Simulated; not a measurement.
# Molecular dynamics of ClH4N

Input:

```yaml
crystal:
  periodic: [false, false, false]
  atoms:
    - { symbol: "N", position_ang: [0.001085, -0.01407, -0.731103] }
    - { symbol: H, position_ang: [-0.187399, 0.908784, -1.194435] }
    - { symbol: H, position_ang: [0.883982, -0.391209, -1.134107] }
    - { symbol: H, position_ang: [-0.788542, -0.560977, -1.114195] }
    - { symbol: Cl, position_ang: [0.018177, 0.047431, 2.528149] }
    - { symbol: H, position_ang: [-0.015647, 0.032382, 1.190295] }
magnetization:
  spin_polarized: true
basis:
  gaussian: { orbitals: def2-SVP }
hamiltonian:
  xc: b3lyp
  dispersion: d4
md:
  timestep: 3.0
  n_steps: 40
  ensemble: nvt_nose_hoover
  temperature: 1500.0
  initial_velocities: maxwell_boltzmann
  seed: 97605
```

Launched with:

```bash
$ dft run input.yaml --threads 1 --pin off --max-ram 2048MiB --backend cpu --events-out ev --progress --plain --runs-dir out
```

It goes on from the last frame of an earlier run, with new velocities.

Output, in part (step lines, the closing report, with atoms numbered from 0):

```
md step     0: t =     0.00 fs  T =  1500.0 K  F+E_penalty+E_count = -14073.68439942 eV  E_kin = 0.775560 eV  conserved = -14072.90883943 eV  (24 SCF iters)
md step    33: t =    99.00 fs  T =  1439.2 K  F+E_penalty+E_count = -14060.45759156 eV  E_kin = 0.744143 eV  conserved = -13528.30179488 eV  (61 SCF iters)
md step    34: t =   102.00 fs  T =  1195.9 K  F+E_penalty+E_count = -14060.45771798 eV  E_kin = 0.618310 eV  conserved = -13528.30213138 eV  (62 SCF iters)
md step    35: t =   105.00 fs  T =  1000.3 K  F+E_penalty+E_count = -14060.45676595 eV  E_kin = 0.517186 eV  conserved = -13528.30168377 eV  (63 SCF iters)
md step    36: t =   108.00 fs  T =   842.9 K  F+E_penalty+E_count = -14060.45706478 eV  E_kin = 0.435811 eV  conserved = -13528.30207619 eV  (62 SCF iters)
md step    37: t =   111.00 fs  T =   714.4 K  F+E_penalty+E_count = -14060.45673370 eV  E_kin = 0.369363 eV  conserved = -13528.30200776 eV  (85 SCF iters)
md step    38: t =   114.00 fs  T =   608.9 K  F+E_penalty+E_count = -14060.45623970 eV  E_kin = 0.314805 eV  conserved = -13528.30180688 eV  (59 SCF iters)
md step    39: t =   117.00 fs  T =   522.2 K  F+E_penalty+E_count = -14060.45657397 eV  E_kin = 0.269980 eV  conserved = -13528.30216316 eV  (64 SCF iters)
[... lines left out ...]
md step    40: t =   120.00 fs  T =   449.6 K  F+E_penalty+E_count = -14060.45602599 eV  E_kin = 0.232484 eV  conserved = -13528.30189130 eV  (176 SCF iters)
Total energy: -14060.45662743 eV, -516.7122505383 hartree
Atom 0 at     3.241112    -2.640940    -0.184604 Å, force    -0.010703     0.007365     0.009553 eV/Å
Atom 1 at   -14.621761    29.828130   -11.265541 Å, force    -0.000000    -0.000000    -0.000000 eV/Å
Atom 2 at   -13.854432    20.283460     3.428678 Å, force     0.000001    -0.000000     0.000001 eV/Å
Atom 3 at   -16.490927   -13.350002    -4.831485 Å, force     0.000002     0.000000    -0.000000 eV/Å
Atom 4 at    -0.006144     0.065777     2.548668 Å, force    -0.077755     0.109739     0.049812 eV/Å
Atom 5 at     0.691985    -0.915283     2.100205 Å, force     0.088455    -0.117104    -0.059365 eV/Å
Dipole moment:     0.153715    -0.211192    -0.100423 e Å
```

The steps, from the saved trajectory:

```json
{"time (fs)": "0.0", "T (K)": "1500", "potential energy less start (eV)": "0.000", "conserved less start (meV/atom)": "0.00"}
{"time (fs)": "3.0", "T (K)": "1187", "potential energy less start (eV)": "0.713", "conserved less start (meV/atom)": "91.82"}
{"time (fs)": "6.0", "T (K)": "1016", "potential energy less start (eV)": "2.044", "conserved less start (meV/atom)": "298.90"}
{"time (fs)": "9.0", "T (K)": "2180", "potential energy less start (eV)": "2.109", "conserved less start (meV/atom)": "409.96"}
{"time (fs)": "12.0", "T (K)": "35507", "potential energy less start (eV)": "6.870", "conserved less start (meV/atom)": "4090.76"}
{"time (fs)": "15.0", "T (K)": "283876", "potential energy less start (eV)": "16.749", "conserved less start (meV/atom)": "28825.48"}
{"time (fs)": "18.0", "T (K)": "534782", "potential energy less start (eV)": "9.541", "conserved less start (meV/atom)": "66350.63"}
{"time (fs)": "21.0", "T (K)": "290404", "potential energy less start (eV)": "9.815", "conserved less start (meV/atom)": "66355.54"}
{"time (fs)": "24.0", "T (K)": "187116", "potential energy less start (eV)": "9.559", "conserved less start (meV/atom)": "66348.88"}
{"time (fs)": "27.0", "T (K)": "122016", "potential energy less start (eV)": "9.688", "conserved less start (meV/atom)": "66398.16"}
{"time (fs)": "30.0", "T (K)": "79091", "potential energy less start (eV)": "10.174", "conserved less start (meV/atom)": "66464.10"}
{"time (fs)": "33.0", "T (K)": "52789", "potential energy less start (eV)": "10.024", "conserved less start (meV/atom)": "66461.38"}
{"time (fs)": "36.0", "T (K)": "36106", "potential energy less start (eV)": "10.121", "conserved less start (meV/atom)": "66466.23"}
{"time (fs)": "39.0", "T (K)": "26185", "potential energy less start (eV)": "10.705", "conserved less start (meV/atom)": "66631.76"}
{"time (fs)": "42.0", "T (K)": "18597", "potential energy less start (eV)": "10.943", "conserved less start (meV/atom)": "66632.04"}
{"time (fs)": "45.0", "T (K)": "15360", "potential energy less start (eV)": "9.581", "conserved less start (meV/atom)": "66561.64"}
{"time (fs)": "48.0", "T (K)": "63568", "potential energy less start (eV)": "17.284", "conserved less start (meV/atom)": "73040.37"}
{"time (fs)": "51.0", "T (K)": "221349", "potential energy less start (eV)": "13.180", "conserved less start (meV/atom)": "90770.23"}
{"time (fs)": "54.0", "T (K)": "135036", "potential energy less start (eV)": "13.195", "conserved less start (meV/atom)": "90767.86"}
{"time (fs)": "57.0", "T (K)": "81659", "potential energy less start (eV)": "13.207", "conserved less start (meV/atom)": "90768.35"}
{"time (fs)": "60.0", "T (K)": "51795", "potential energy less start (eV)": "13.207", "conserved less start (meV/atom)": "90767.76"}
{"time (fs)": "63.0", "T (K)": "34371", "potential energy less start (eV)": "13.214", "conserved less start (meV/atom)": "90768.05"}
{"time (fs)": "66.0", "T (K)": "23664", "potential energy less start (eV)": "13.217", "conserved less start (meV/atom)": "90768.07"}
{"time (fs)": "69.0", "T (K)": "16795", "potential energy less start (eV)": "13.217", "conserved less start (meV/atom)": "90767.79"}
{"time (fs)": "72.0", "T (K)": "12226", "potential energy less start (eV)": "13.221", "conserved less start (meV/atom)": "90768.09"}
{"time (fs)": "75.0", "T (K)": "9098", "potential energy less start (eV)": "13.221", "conserved less start (meV/atom)": "90767.92"}
{"time (fs)": "78.0", "T (K)": "6898", "potential energy less start (eV)": "13.222", "conserved less start (meV/atom)": "90767.84"}
{"time (fs)": "81.0", "T (K)": "5316", "potential energy less start (eV)": "13.225", "conserved less start (meV/atom)": "90768.02"}
{"time (fs)": "84.0", "T (K)": "4158", "potential energy less start (eV)": "13.224", "conserved less start (meV/atom)": "90767.82"}
{"time (fs)": "87.0", "T (K)": "3294", "potential energy less start (eV)": "13.225", "conserved less start (meV/atom)": "90767.87"}
{"time (fs)": "90.0", "T (K)": "2639", "potential energy less start (eV)": "13.226", "conserved less start (meV/atom)": "90767.92"}
{"time (fs)": "93.0", "T (K)": "2137", "potential energy less start (eV)": "13.225", "conserved less start (meV/atom)": "90767.78"}
{"time (fs)": "96.0", "T (K)": "1746", "potential energy less start (eV)": "13.227", "conserved less start (meV/atom)": "90767.87"}
{"time (fs)": "99.0", "T (K)": "1439", "potential energy less start (eV)": "13.227", "conserved less start (meV/atom)": "90767.84"}
{"time (fs)": "102.0", "T (K)": "1196", "potential energy less start (eV)": "13.227", "conserved less start (meV/atom)": "90767.78"}
{"time (fs)": "105.0", "T (K)": "1000", "potential energy less start (eV)": "13.228", "conserved less start (meV/atom)": "90767.86"}
{"time (fs)": "108.0", "T (K)": "843", "potential energy less start (eV)": "13.227", "conserved less start (meV/atom)": "90767.79"}
{"time (fs)": "111.0", "T (K)": "714", "potential energy less start (eV)": "13.228", "conserved less start (meV/atom)": "90767.81"}
{"time (fs)": "114.0", "T (K)": "609", "potential energy less start (eV)": "13.228", "conserved less start (meV/atom)": "90767.84"}
{"time (fs)": "117.0", "T (K)": "522", "potential energy less start (eV)": "13.228", "conserved less start (meV/atom)": "90767.78"}
{"time (fs)": "120.0", "T (K)": "450", "potential energy less start (eV)": "13.228", "conserved less start (meV/atom)": "90767.82"}
```

The run went to its last step. The conserved energy changed by up to 91000 meV per atom, so the integration failed: the time step of 3 fs is too long for the fastest motions that this run met, and the later frames carry no physical meaning.

Parted: N1–H2 1.05 → 38.68 Å, N1–H3 1.04 → 28.82 Å, N1–H4 1.03 → 22.93 Å. It ends as ClH + H + H + H + N. Pairs count as bonded within 1.25 times the sum of covalent radii (0.12 Å more for H–H).

Last frame:

```xyz
6
Properties=species:S:1:pos:R:3
N 3.241 -2.641 -0.185
H -14.622 29.828 -11.265
H -13.854 20.284 3.429
H -16.491 -13.350 -4.832
Cl -0.006 0.066 2.549
H 0.692 -0.915 2.100
```

Run time: 74 s on 1 thread of Intel(R) Xeon(R) Platinum 8488C (Sapphire Rapids) (shared host), peak memory 0.14 GiB.
